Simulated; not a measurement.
Ga (model structure, started from the lonsdaleite type and relaxed to flat honeycomb layers stacked directly atop one another, P6/mmm, No. 191, 2 atoms in the primitive cell): properties by level of theory

```json
[
 {"level (code)": "PBE", "equilibrium lattice constant a (Å)": "4.447", "lattice parameter c (Å)": "2.769"},
 {"level (code)": "PBEsol", "equilibrium lattice constant a (Å)": "4.354", "lattice parameter c (Å)": "2.709"},
 {"level (code)": "PBE-D3(BJ)", "equilibrium lattice constant a (Å)": "4.381", "lattice parameter c (Å)": "2.732"}
]
```

The program's density-functional and Hartree–Fock values are scalar-relativistic unless marked +SOC, with PAW data made under PBE.

The computed numbers hold no vibrational or temperature effects.

A model structure was made by putting elements into a prototype or built by hand; it is no filed structure, need not be a known phase, and can be a saddle point held by its symmetry.

The program is a quantum-chemistry and plane-wave code.
